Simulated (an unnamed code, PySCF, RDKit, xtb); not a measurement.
**PHF2: from the formula to a structure**

Only the formula PHF2 is given. Aim: find the structure of lowest free energy at 298.15 K, then its properties.

The funnel: GFN2-xTB relaxations, single points with a density functional, relaxations at r2SCAN-D4/def2-SVP, harmonic vibrations, and a last energy at a higher level. All values are calculated.

**1. Drawing up candidates**

All bonding patterns within simple valence rules are listed by program: one Lewis structure each, at most two rings and one unusual centre or charged pair. O–O, O–halogen and N–halogen bonds and N–N–N chains are not drawn. That gives 1 candidate.

| label | SMILES | spin |
| --- | --- | --- |
| c383 | FPF | singlet |

Candidates are built by distance geometry, with a force field where one applies, in up to four conformers (letters a to d). 10 starts with atoms placed at random are added, to find patterns that the rules miss.

**2. Search with GFN2-xTB**

All 11 starts are relaxed the same way. One of them, c227 (atoms placed at random), in full:

Contents of start.xyz:

```xyz
4
c227
F     -0.231690     1.018030    -1.076060
F      0.025870    -1.682130    -0.351790
P      1.007950    -0.812600    -1.169750
H     -0.508240    -0.897950    -0.700850
```

Command:

```console
$ xtb start.xyz --gfn 2 --opt
```

What it wrote (excerpt; [...] marks lines left out):

```text
* xtb version 6.7.1
[...]
          :  # basis functions                  19          :
[...]
          :  # electrons                        20          :
[...]
          :  Hamiltonian                  GFN2-xTB          :
[...]
          :  net charge                          0          :
          :  unpaired electrons                  0          :
[...]
   *** convergence criteria satisfied after 11 iterations ***
[...]
   *** GEOMETRY OPTIMIZATION CONVERGED AFTER 11 ITERATIONS ***
[...]
   *** convergence criteria satisfied after 3 iterations ***
[...]
         ::                     SUMMARY                     ::
         :::::::::::::::::::::::::::::::::::::::::::::::::::::
         :: total energy             -12.421101726448 Eh    ::
         :: gradient norm              0.000318438597 Eh/a0 ::
         :: HOMO-LUMO gap              1.505232365305 eV    ::
         ::.................................................::
         :: SCC energy               -12.428389691615 Eh    ::
         :: -> isotropic ES            0.024896173676 Eh    ::
         :: -> anisotropic ES         -0.001209695642 Eh    ::
         :: -> anisotropic XC          0.000310027538 Eh    ::
         :: -> dispersion             -0.001123650558 Eh    ::
         :: repulsion energy           0.007287965167 Eh    ::
         :: add. restraining           0.000000000000 Eh    ::
         :: total charge               0.000000000000 e     ::
         :::::::::::::::::::::::::::::::::::::::::::::::::::::
[...]
        10        2.0000           -0.3533748              -9.6158 (HOMO)
        11                         -0.2980585              -8.1106 (LUMO)
[...]
     #   Z          covCN         q      C6AA      α(0)
     1   9 F        1.394    -0.297    12.273     4.140
     2   9 F        1.397    -0.297    12.274     4.140
     3  15 P        2.151     0.078   174.940    24.954
     4   1 H        2.017     0.516     0.312     0.872
[...]
     #   Z sym  total        # sym  WBO       # sym  WBO       # sym  WBO
 ---------------------------------------------------------------------------
     1   9 F    1.189 --     3 P    0.763     4 H    0.351
     2   9 F    1.189 --     3 P    0.759     4 H    0.355
     3  15 P    1.549 --     1 F    0.763     2 F    0.759
     4   1 H    0.734 --     2 F    0.355     1 F    0.351
 ---------------------------------------------------------------------------
[...]
molecular dipole:
                 x           y           z       tot (Debye)
 q only:       -0.081       0.003       0.028
   full:       -0.132       0.007       0.047       0.357
molecular quadrupole (traceless):
[...]
          | TOTAL ENERGY              -12.421101726448 Eh   |
          | GRADIENT NORM               0.000318438597 Eh/α |
          | HOMO-LUMO GAP               1.505232365305 eV   |
           -------------------------------------------------
[...]
```

**3. Distinct minima at GFN2-xTB**

11 of the 11 relaxations converged; 8 ended on a minimum already found. 3 distinct structures remain:

| label | start | SMILES after | spin | energy (kcal/mol) | note |
| --- | --- | --- | --- | --- | --- |
| c515 | random and drawn | FPF | singlet | 0.0 |  |
| c756 | random | [FH].[F][P] ‡ | singlet | 90.7 | fell apart |
| c227 | random | [F]1[H]2[F][P]12 ‡ | singlet | 93.3 | H-bridged |

‡ marks the bonded skeleton alone, with all bonds drawn single: no Lewis structure was assigned that passes a check against the bond lengths.

**4. Second filter: single points**

A choice of the minima (the low ones first, few conformers of a pattern, up to a cap) and the lowest that fell apart get a single point at r2SCAN-D4/def2-SVP on the tight-binding geometry, and one at HF/STO-3G for comparison. The lowest singlets are also tried as triplets at the same geometry (label ending in t). The first, c515:

Contents of input.yaml:

```yaml
crystal:
  periodic: [false, false, false]
  atoms:
    - symbol: F
      position_ang: [0.424853, 0.002699, 0.742028]
    - symbol: F
      position_ang: [0.847426, 0.319307, -1.577252]
    - symbol: P
      position_ang: [-0.175653, 0.893970, -0.465238]
    - symbol: H
      position_ang: [-1.160446, -0.077505, -0.777098]
basis:
  gaussian:
    orbitals: def2-SVP
hamiltonian:
  xc: r2scan
  dispersion: d4
scf:
  lower_state_search: "off"
```

Command:

```console
$ dft run input.yaml --threads 1 --pin off --max-ram 2610MiB --events-out events.jsonl --progress --plain --runs-dir runs
```

What it wrote:

```text
Warning: RAYON_NUM_THREADS=1 ignored (pool sized by the plan → 1); use --threads N
Functional definition: r2SCAN
  name "r2SCAN"
  parameter k0 = 0.174
  parameter k1 = 0.065
  parameter a1 = 4.9479
  exchange = r2scan_x(k0 = k0, k1 = k1, a1 = a1)
  correlation = r2scan_c
these checks for a lower state are left out or cut short: stability, starts, cluster_reference, orbital_swaps, neighbouring_geometries, increment
561 factors; their error is unknown
mean field evaluation 1: about -14727.1735 eV, gradient 3.7e1 eV
mean field evaluation 2: about -14721.7496 eV, gradient 6.9e1 eV
mean field evaluation 4: about -14729.2231 eV, gradient 1.1e0 eV
mean field evaluation 8: about -14729.2063 eV, gradient 1.1e-2 eV
mean field -14729.20634204 eV, -541.2883492553 hartree, gradient 8.9e-7 eV, S^2 0.000000; 0 other end points of the search recorded, 0 dependent functions left out
reference -14729.20634705 eV, -541.2883494393 hartree; 17, 17 occupied and 34, 34 virtual orbitals, 561 factors
Total energy: -14729.21638828 eV, -541.2887184478 hartree
Checks for a lower state left out: stability, starts, cluster_reference, orbital_swaps, neighbouring_geometries, increment
```

Run time: 1.6 s. Hardware: 1 thread of Intel Xeon at 2.50GHz (Skylake/Cascade Lake), shared host.

Relative energies in kcal/mol, each column from its lowest structure that stays in one piece:

| label | SMILES | spin | GFN2-xTB | HF/STO-3G | r2SCAN-D4/def2-SVP |
| --- | --- | --- | --- | --- | --- |
| c515 | FPF | singlet | 0.0 | 0.0 | 0.0 |
| c227 | [F]1[H]2[F][P]12 ‡ | singlet | 93.3 | 83.4 | 88.5 |
| c756 | [FH].[F][P] ‡ | singlet | 90.7 | 90.2 | 89.5 |
| c227t | [F]1[H]2[F][P]12 ‡ | triplet | – | – | 93.5 |
| c515t | FPF | triplet | – | – | 106.4 |

‡ marks the bonded skeleton alone, with all bonds drawn single: no Lewis structure was assigned that passes a check against the bond lengths.

**5. Third filter: density-functional geometries**

3 candidates are relaxed at r2SCAN-D4/def2-SVP (chosen among the lowest in one piece, with other spins of them). The first, c515:

Contents of input.yaml:

```yaml
crystal:
  periodic: [false, false, false]
  atoms:
    - {symbol: F, position_ang: [0.424853, 0.002699, 0.742028]}
    - {symbol: F, position_ang: [0.847426, 0.319307, -1.577252]}
    - {symbol: P, position_ang: [-0.175653, 0.893970, -0.465238]}
    - {symbol: H, position_ang: [-1.160446, -0.077505, -0.777098]}
basis:
  gaussian:
    orbitals: def2-SVP
scf:
  lower_state_search: "off"
relax:
  f_tol: 0.003
hamiltonian:
  xc: {name: r2SCAN}
  dispersion: d4
```

Command:

```console
$ dft run input.yaml --threads 1 --pin off --max-ram 2610MiB --events-out events.jsonl --progress --plain --runs-dir runs
```

What it wrote (excerpt; [...] marks lines left out):

```text
Warning: RAYON_NUM_THREADS=1 ignored (pool sized by the plan → 1); use --threads N
[...]
[... 2 set-up lines as earlier in the session ...]
[...]
561 factors; their error is unknown
[...]
mean field -14729.20634204 eV, -541.2883492552 hartree, gradient 1.1e-6 eV, S^2 0.000000; 0 other end points of the search recorded, 0 dependent functions left out
[...]
reference -14729.20634704 eV, -541.2883494392 hartree; 17, 17 occupied and 34, 34 virtual orbitals, 561 factors
relax step   1: F+E_penalty+E_count = -14729.21638327 eV  Δ(F+E_penalty+E_count) = +0.000e0 eV  max|allowed force component| = 6.909e-1 eV/Å  Δτ_max = 0.0000 Å  (13 SCF iters, accepted)
[...]
relax step   5: F+E_penalty+E_count = -14729.27690748 eV  Δ(F+E_penalty+E_count) = -3.163e-4 eV  max|allowed force component| = 2.028e-2 eV/Å  Δτ_max = 0.0033 Å  (18 SCF iters, accepted)
[...]
relax step   6: F+E_penalty+E_count = -14729.27692232 eV  Δ(F+E_penalty+E_count) = -1.484e-5 eV  max|allowed force component| = 2.794e-3 eV/Å  Δτ_max = 0.0007 Å  (12 SCF iters, accepted)
Total energy: -14729.27692735 eV, -541.2909432176 hartree
Atom 0 at     0.427004     0.015498     0.786878 Å, force    -0.000099     0.001305    -0.002763 eV/Å
Atom 1 at     0.864101     0.343166    -1.613486 Å, force    -0.001107     0.000549     0.002794 eV/Å
Atom 2 at    -0.149605     0.856817    -0.465617 Å, force     0.002534    -0.001302     0.000282 eV/Å
Atom 3 at    -1.205320    -0.077011    -0.785335 Å, force    -0.001327    -0.000552    -0.000314 eV/Å
Dipole moment:    -0.293775     0.092022    -0.040934 e Å
Checks for a lower state left out: stability, starts, cluster_reference, orbital_swaps, neighbouring_geometries, increment
```

Wall time 11 s (1 thread of Intel Xeon at 2.50GHz (Skylake/Cascade Lake), shared host).

Energy change by step (eV): 0.0000, -0.0523, -0.0584, -0.0602, -0.0605, -0.0605.

After the run. Bond lengths: F1–P3 1.615 Å, F2–P3 1.615 Å, P3–H4 1.445 Å. Angles: F1–P3–F2 99.3°, F1–P3–H4 95.5°, F2–P3–H4 95.5°.

**6. Ranking at r2SCAN-D4/def2-SVP**

| label | spin | r2SCAN-D4/def2-SVP (kcal/mol) | r2SCAN-D4/def2-SVP, relaxed (kcal/mol) | time | note |
| --- | --- | --- | --- | --- | --- |
| c515 | singlet | 0.0 | 0.0 | 11 s |  |
| c227t | triplet | 93.5 | 50.7 | 72 s | fell apart ([FH].[F][P] ‡) |
| c227 | singlet | 88.5 | 81.1 | 38 s | fell apart ([FH].[F][P] ‡) |

‡ marks the bonded skeleton alone, with all bonds drawn single: no Lewis structure was assigned that passes a check against the bond lengths.

c515: Bond lengths: F1–P3 1.615 Å, F2–P3 1.615 Å, P3–H4 1.445 Å. Angles: F1–P3–F2 99.3°, F1–P3–H4 95.5°, F2–P3–H4 95.5°.

c227t: Bond lengths: F1–P3 1.647 Å, F2–H4 0.929 Å.

c227: Bond lengths: F1–P3 1.669 Å, F2–H4 0.941 Å.

**7. Vibrations and thermal terms**

The lowest few in one piece go on as finalists (c227t, c227 drop out). Harmonic vibrations at r2SCAN-D4/def2-SVP test each finalist and give the zero-point energy and the thermal terms. The first, c515:

Contents of input.yaml:

```yaml
crystal:
  periodic: [false, false, false]
  atoms:
    - symbol: F
      position_ang: [0.427004, 0.015498, 0.786878]
    - symbol: F
      position_ang: [0.864101, 0.343166, -1.613486]
    - symbol: P
      position_ang: [-0.149605, 0.856817, -0.465617]
    - symbol: H
      position_ang: [-1.205320, -0.077011, -0.785335]
basis:
  gaussian:
    orbitals: def2-SVP
hamiltonian:
  xc: {name: r2SCAN}
  dispersion: d4
scf:
  lower_state_search: off
phonons: {}
```

Command:

```console
$ dft run input.yaml --threads 1 --pin off --max-ram 2610MiB --events-out events.jsonl --progress --plain --runs-dir runs
```

What it wrote (excerpt; [...] marks lines left out):

```text
Warning: RAYON_NUM_THREADS=1 ignored (pool sized by the plan → 1); use --threads N
[... 2 set-up lines as earlier in the session ...]
[...]
561 factors; their error is unknown
[...]
mean field -14729.26691850 eV, -541.2905753991 hartree, gradient 1.2e-6 eV, S^2 0.000000; 0 other end points of the search recorded, 0 dependent functions left out
[...]
reference -14729.26692353 eV, -541.2905755841 hartree; 17, 17 occupied and 34, 34 virtual orbitals, 561 factors
[...]
561 factors; their error is unknown
mean field -14729.26689741 eV, -541.2905746240 hartree, gradient 1.5e-6 eV, S^2 0.000000; 0 other end points of the search recorded, 0 dependent functions left out
[...]
reference -14729.26690244 eV, -541.2905748090 hartree; 17, 17 occupied and 34, 34 virtual orbitals, 561 factors
[...]
561 factors; their error is unknown
[...]
561 factors; their error is unknown
mean field -14729.26689723 eV, -541.2905746177 hartree, gradient 2.5e-6 eV, S^2 0.000000; 0 other end points of the search recorded, 0 dependent functions left out
[...]
reference -14729.26690227 eV, -541.2905748026 hartree; 17, 17 occupied and 34, 34 virtual orbitals, 561 factors
Total energy: -14729.27696327 eV, -541.2909445377 hartree
Atom 0 at     0.427004     0.015498     0.786878 Å, force    -0.000007     0.001294    -0.002817 eV/Å
Atom 1 at     0.864101     0.343166    -1.613486 Å, force    -0.001044     0.000517     0.002873 eV/Å
Atom 2 at    -0.149605     0.856817    -0.465617 Å, force     0.002407    -0.001300     0.000261 eV/Å
Atom 3 at    -1.205320    -0.077011    -0.785335 Å, force    -0.001356    -0.000511    -0.000317 eV/Å
Dipole moment:    -0.293774     0.092025    -0.040933 e Å
Vibrations: 342.02 851.44 856.18 949.61 1004.10 2281.72 cm⁻¹, zero-point energy 0.389625 eV
Checks for a lower state left out: stability, starts, cluster_reference, orbital_swaps, neighbouring_geometries, increment
```

Wall time 22 s (1 thread of Intel Xeon at 2.50GHz (Skylake/Cascade Lake), shared host).

**8. Thermal terms of the finalists**

At 298.15 K and 1 atm, ideal gas, rigid rotor and harmonic oscillator:

| label | SMILES | spin | point group | lowest mode (cm⁻¹) | zero-point (kcal/mol) | G − E (kcal/mol) |
| --- | --- | --- | --- | --- | --- | --- |
| c515 | FPF | singlet | Cs | 342 | 9.0 | -7.2 |

**9. The final energy**

Each finalist gets a single point at CCSD(T)/def2-TZVPP.

c515, CCSD(T)/def2-TZVPP:

input.yaml: that of step 7 with these lines changed.

```diff
@@ -13,8 +13,5 @@
   gaussian:
-    orbitals: def2-SVP
-hamiltonian:
-  xc: {name: r2SCAN}
-  dispersion: d4
-scf:
-  lower_state_search: off
-phonons: {}
+    orbitals: def2-TZVPP
+correlation:
+  method: ccsd_t
+  frozen_orbitals: {H: 0, P: 5, F: 1}
```

Command:

```console
$ dft run input.yaml --threads 1 --pin off --max-ram 2610MiB --events-out events.jsonl --progress --plain --runs-dir runs
```

What it wrote (excerpt; [...] marks lines left out):

```text
Warning: RAYON_NUM_THREADS=1 ignored (pool sized by the plan → 1); use --threads N
Functional definition: HF
  name "HF"
[...]
738 factors; integrals over basis functions are off by at most 7.5e-4 eV
[...]
mean field -14703.67853250 eV, -540.3502195579 hartree, gradient 1.9e-6 eV, S^2 0.000000; 0 other end points of the search recorded, 0 dependent functions left out
7 core orbitals not correlated: weight in the atoms' cores, before any rotation towards them, 1.000 or more for the frozen orbitals, at most 0.000 for the correlated occupied ones
reference -14703.67853250 eV, -540.3502195579 hartree; 10, 10 occupied and 101, 101 virtual orbitals, 738 factors
second order -17.65406130 eV of doubles, -0.00000000 eV of singles
cycle   1  -17.54573959 eV  change    1.1e-1 eV  update   9.6e-2
[...]
cycle  10  -18.05249312 eV  change    1.6e-6 eV  update   6.9e-6
perturbative correction -0.57060478 eV, -0.0209693388 hartree
Total energy: -14722.30163039 eV, -541.0346057825 hartree
```

Wall time 14 s (1 thread of Intel Xeon at 2.50GHz (Skylake/Cascade Lake), shared host).

**10. Free energies and the winner**

Energies in kcal/mol from c515; G adds the thermal terms to the CCSD(T)/def2-TZVPP energy. The columns left of the relaxed level are at the tight-binding geometries.

| label | SMILES | spin | GFN2-xTB | HF/STO-3G | r2SCAN-D4/def2-SVP | r2SCAN-D4/def2-SVP, relaxed | HF/def2-TZVPP | MP2/def2-TZVPP | CCSD(T)/def2-TZVPP | G | share at equilibrium | T1 |
| --- | --- | --- | --- | --- | --- | --- | --- | --- | --- | --- | --- | --- |
| c515 | FPF | singlet | 0.0 | 0.0 | 0.0 | 0.0 | 0.0 | 0.0 | 0.0 | 0.0 | 100.0 % | 0.014 |

Lowest found: c515, `FPF`, a singlet of point group Cs. Bond lengths: F1–P3 1.615 Å, F2–P3 1.615 Å, P3–H4 1.445 Å. Angles: F1–P3–F2 99.3°, F1–P3–H4 95.5°, F2–P3–H4 95.5°.

```xyz
4

F     0.4270    0.0155    0.7869
F     0.8641    0.3432   -1.6135
P    -0.1496    0.8568   -0.4656
H    -1.2053   -0.0770   -0.7853
```

**11. Density, orbitals and dipole (PBE0/def2-TZVPD)**

input.yaml: that of step 9 with these lines changed.

```diff
@@ -12,6 +12,5 @@
 basis:
-  gaussian:
-    orbitals: def2-TZVPP
-correlation:
-  method: ccsd_t
-  frozen_orbitals: {H: 0, P: 5, F: 1}
+  gaussian: {orbitals: def2-TZVPD}
+magnetization: {spin_polarized: false, initial_magnetization: 0}
+hamiltonian: {xc: {name: PBE0}}
+output: {forces: true, orbitals: {seedname: orbitals}}
```

Command:

```console
$ dft run input.yaml --threads 1 --pin off --max-ram 2610MiB --events-out events.jsonl --progress --plain --runs-dir runs
```

What it wrote (excerpt; [...] marks lines left out):

```text
Warning: RAYON_NUM_THREADS=1 ignored (pool sized by the plan → 1); use --threads N
Functional definition: PBE0
  name "PBE0"
[...]
737 factors; their error is unknown
[...]
mean field -14734.17153275 eV, -541.4708166486 hartree, gradient 1.3e-5 eV, S^2 0.000000; 0 other end points of the search recorded, 0 dependent functions left out
[...]
reference -14734.17156842 eV, -541.4708179592 hartree; 17, 17 occupied and 115, 115 virtual orbitals, 737 factors
Total energy: -14734.17156842 eV, -541.4708179592 hartree
Atom 0 at     0.427004     0.015498     0.786878 Å, force    -0.308172     0.408525    -0.699291 eV/Å
Atom 1 at     0.864101     0.343166    -1.613486 Å, force    -0.550186     0.227100     0.629754 eV/Å
Atom 2 at    -0.149605     0.856817    -0.465617 Å, force     0.627596    -0.767659     0.009491 eV/Å
Atom 3 at    -1.205320    -0.077011    -0.785335 Å, force     0.230763     0.132034     0.060045 eV/Å
Dipole moment:    -0.289959     0.074613    -0.042615 e Å
```

Run time: 3.9 s. Hardware: 1 thread of Intel Xeon at 2.50GHz (Skylake/Cascade Lake), shared host.

**12. Frequencies after a tight-binding relaxation (GFN2-xTB)**

Contents of start.xyz:

```xyz
4
c515
F      0.427004     0.015498     0.786878
F      0.864101     0.343166    -1.613486
P     -0.149605     0.856817    -0.465617
H     -1.205320    -0.077011    -0.785335
```

Command:

```console
$ xtb start.xyz --gfn 2 --ohess tight
```

What it wrote (excerpt; [...] marks lines left out):

```text
* xtb version 6.7.1
[...]
          :  # basis functions                  19          :
[...]
          :  # electrons                        20          :
[...]
          :  Hamiltonian                  GFN2-xTB          :
[...]
          :  net charge                          0          :
          :  unpaired electrons                  0          :
[...]
   *** convergence criteria satisfied after 10 iterations ***
[...]
   *** GEOMETRY OPTIMIZATION CONVERGED AFTER 6 ITERATIONS ***
[...]
   *** convergence criteria satisfied after 3 iterations ***
[...]
         ::                     SUMMARY                     ::
         :::::::::::::::::::::::::::::::::::::::::::::::::::::
         :: total energy             -12.569820217790 Eh    ::
         :: gradient norm              0.000155654017 Eh/a0 ::
         :: HOMO-LUMO gap              5.752399068988 eV    ::
         ::.................................................::
         :: SCC energy               -12.589913098083 Eh    ::
         :: -> isotropic ES            0.026268851904 Eh    ::
         :: -> anisotropic ES         -0.001295596779 Eh    ::
         :: -> anisotropic XC         -0.000547395689 Eh    ::
         :: -> dispersion             -0.001231612996 Eh    ::
         :: repulsion energy           0.020092880292 Eh    ::
         :: add. restraining           0.000000000000 Eh    ::
         :: total charge               0.000000000000 e     ::
         :::::::::::::::::::::::::::::::::::::::::::::::::::::
[...]
        10        2.0000           -0.4403436             -11.9824 (HOMO)
        11                         -0.2289468              -6.2300 (LUMO)
[...]
     #   Z          covCN         q      C6AA      α(0)
     1   9 F        0.740    -0.199    11.232     3.958
     2   9 F        0.740    -0.199    11.232     3.958
     3  15 P        2.456     0.334   154.062    22.846
     4   1 H        0.976     0.064     2.144     2.288
[...]
molecular dipole:
                 x           y           z       tot (Debye)
 q only:       -0.730       0.434      -0.074
   full:       -0.848       0.182      -0.130       2.229
molecular quadrupole (traceless):
[...]
          | TOTAL ENERGY              -12.569820217790 Eh   |
          | TOTAL ENTHALPY            -12.552027795582 Eh   |
          | TOTAL FREE ENERGY         -12.582293400733 Eh   |
          | GRADIENT NORM               0.000155663489 Eh/α |
[...]
```

[end of part 1 of 2]
